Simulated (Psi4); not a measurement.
# C2H4F2 (1,2-difluoroethane): B3LYP/def2-SVP (sweep point 7)

Aim: the vertical ionisation energy of C2H4F2 (1,2-difluoroethane) at B3LYP/def2-SVP (sweep point 7), from 2 runs. 

The calculation is run with Psi4 1.11.

4 further runs of the same task are left out: 4 set aside as unsound or not needed.

### 1 Starting point

The species is C2H4F2 (8 atoms), meant as a singlet with charge 0. SMILES: `FCCF`. The shape is that of a PBE0-D4/def2-TZVP optimisation. This is one conformer, not always the lowest.

Bond lengths: F1–C2 1.378 Å, C2–C3 1.498 Å, C3–F4 1.378 Å, C2–H5 1.094 Å, C2–H6 1.095 Å, C3–H7 1.095 Å, C3–H8 1.094 Å. Some angles: F1–C2–C3 110.9°, C2–C3–F4 110.9°, F1–C2–H5 108.2°, F1–C2–H6 108.3°, C3–C2–H5 110.5°, C3–C2–H6 109.4°, C2–C3–H7 109.4°, C2–C3–H8 110.5°, F4–C3–H7 108.3°, F4–C3–H8 108.2°.

### 2 A single-point energy at B3LYP/def2-SVP (sweep point 7)

The input, calc.in:

```
memory 1600 mb

molecule molecule1 {
  F     -1.312370     0.775570     0.874010
  C     -0.115750     0.716060     0.193200
  C      0.217900    -0.696080    -0.177380
  F     -0.618130    -1.153280    -1.172850
  H     -0.201180     1.337840    -0.702830
  H      0.670250     1.117960     0.841860
  H      1.248900    -0.742470    -0.544780
  H      0.110390    -1.355610     0.688780
  symmetry c1
}

set basis def2-SVP
set reference rks
set puream true
set scf_type pk
set dft_radial_points 150
set dft_spherical_points 974

result = energy('b3lyp')
```

On the command line:

```console
$ psi4 -i calc.in -o calc.out -n 1
```

calc.out:

```text
[...]
  Running in c1 symmetry.
[...]
  Nuclear repulsion =  128.134632060919017
[...]
  Multiplicity = 1
[...]
  Nalpha       = 17
  Nbeta        = 17
[...]
    Number of basis functions: 76
[...]
   @RKS iter   1:  -277.95065484461838   -2.96131e-01   6.55435e-03 DIIS/ADIIS
[...]
   @RKS iter   7:  -278.07395566471394   -9.20231e-08   5.76948e-07 DIIS
[...]
    Orbital Energies [Eh]
    ---------------------
    Doubly Occupied:
       1A    -24.667783     2A    -24.667713     3A    -10.268722
       4A    -10.268628     5A     -1.180239     6A     -1.168103
       7A     -0.767020     8A     -0.634838     9A     -0.525251
      10A     -0.524350    11A     -0.497986    12A     -0.466318
      13A     -0.461158    14A     -0.394102    15A     -0.349244
      16A     -0.348242    17A     -0.331061
[...]
  @RKS Final Energy:  -278.07395566471394
   => Energetics <=
    Nuclear Repulsion Energy =            128.1346320609190172
    One-Electron Energy =                -638.0605288070363486
    Two-Electron Energy =                 258.7670944379292450
    DFT Exchange-Correlation Energy =     -26.9151533565258099
    Empirical Dispersion Energy =           0.0000000000000000
    VV10 Nonlocal Energy =                  0.0000000000000000
    Total Energy =                       -278.0739556647139352
[...]
 Multipole Moments:
 ------------------------------------------------------------------------------------
     Multipole            Electronic (a.u.)      Nuclear  (a.u.)        Total (a.u.)
 ------------------------------------------------------------------------------------
 L = 1.  Multiply by 2.5417464519 to convert [e a0] to [Debye]
 Dipole X            :         -3.5195024            4.4835203            0.9640179
 Dipole Y            :         -0.6886044            0.8772153            0.1886109
 Dipole Z            :         -0.5448119            0.6940443            0.1492324
 Magnitude           :                                                    0.9935668
[...]
```

It took 28 s on 1 thread of Intel Xeon at 2.70GHz, shared host; peak memory 1.1 GiB.

### 3 The doublet cation, same level

The input, calc.dat:

```
memory 1.6 GB

molecule m {
  1 2
  F     -1.312370     0.775570     0.874010
  C     -0.115750     0.716060     0.193200
  C      0.217900    -0.696080    -0.177380
  F     -0.618130    -1.153280    -1.172850
  H     -0.201180     1.337840    -0.702830
  H      0.670250     1.117960     0.841860
  H      1.248900    -0.742470    -0.544780
  H      0.110390    -1.355610     0.688780
  symmetry c1
}

set {
  basis def2-SVP
  reference uks
  puream true
  scf_type pk
  dft_radial_points 150
  dft_spherical_points 974
  maxiter 100
}

energy('b3lyp')
```

On the command line:

```console
$ psi4 -n 1 calc.dat calc.out
```

calc.out:

```text
[...]
  Running in c1 symmetry.
[...]
  Nuclear repulsion =  128.134632060919017
[...]
  Multiplicity = 2
[...]
  Nalpha       = 17
  Nbeta        = 16
[...]
    Number of basis functions: 76
[...]
   @UKS iter   1:  -277.57194180061697    8.25820e-02   4.57403e-03 DIIS/ADIIS
[...]
   @UKS iter  12:  -277.63526919189218   -1.77517e-08   4.63628e-07 DIIS
[...]
   @S^2 Observed:                7.526416922E-01
[...]
    Orbital Energies [Eh]
    ---------------------
    Alpha Occupied:
       1A    -25.008916     2A    -25.008844     3A    -10.574629
       4A    -10.574549     5A     -1.503074     6A     -1.491322
       7A     -1.075839     8A     -0.925966     9A     -0.826449
      10A     -0.821712    11A     -0.814021    12A     -0.765929
      13A     -0.760154    14A     -0.724371    15A     -0.657963
      16A     -0.648037    17A     -0.640004
    Alpha Virtual:
      18A     -0.185873    19A     -0.157292    20A     -0.151141
      21A     -0.101641    22A     -0.099125    23A     -0.093639
      24A     -0.052390    25A      0.173049    26A      0.193852
[...]
  @UKS Final Energy:  -277.63526919189218
   => Energetics <=
    Nuclear Repulsion Energy =            128.1346320609190172
    One-Electron Energy =                -627.7706236753299436
    Two-Electron Energy =                 248.5540448084931597
    DFT Exchange-Correlation Energy =     -26.5533223859743757
    Empirical Dispersion Energy =           0.0000000000000000
    VV10 Nonlocal Energy =                  0.0000000000000000
    Total Energy =                       -277.6352691918921778
[...]
 Multipole Moments:
 ------------------------------------------------------------------------------------
     Multipole            Electronic (a.u.)      Nuclear  (a.u.)        Total (a.u.)
 ------------------------------------------------------------------------------------
 L = 1.  Multiply by 2.5417464519 to convert [e a0] to [Debye]
 Dipole X            :         -2.9731043            4.4835203            1.5104160
 Dipole Y            :         -0.5816857            0.8772153            0.2955296
 Dipole Z            :         -0.4602256            0.6940443            0.2338187
 Magnitude           :                                                    1.5567162
[...]
```

It took 63 s on 1 thread of Intel Xeon at 2.70GHz, shared host; peak memory 1.1 GiB.

### 4 Results

Level: B3LYP/def2-SVP (sweep point 7).

| quantity | value |
| --- | --- |
| singlet C2H4F2: total energy | -278.07396 Eh |
| singlet C2H4F2: dipole moment | 2.53 D |
| singlet C2H4F2: HOMO energy | -9.01 eV |
| singlet C2H4F2: LUMO energy | 1.58 eV |
| singlet C2H4F2: HOMO–LUMO gap | 10.59 eV |
| doublet cation: total energy | -277.63527 Eh |
| doublet cation: HOMO energy (highest over α and β) | -17.18 eV |
| doublet cation: LUMO energy (lowest over α and β) | -14.88 eV |
| doublet cation: ⟨S²⟩ | 0.753 |
| vertical ionisation energy (to the doublet cation) | 11.937 eV |

**Reading.** The vertical ionisation energy comes to 11.94 eV (275 kcal/mol). The negative HOMO energy of the first species, 9.01 eV, lies 2.93 eV below that difference.
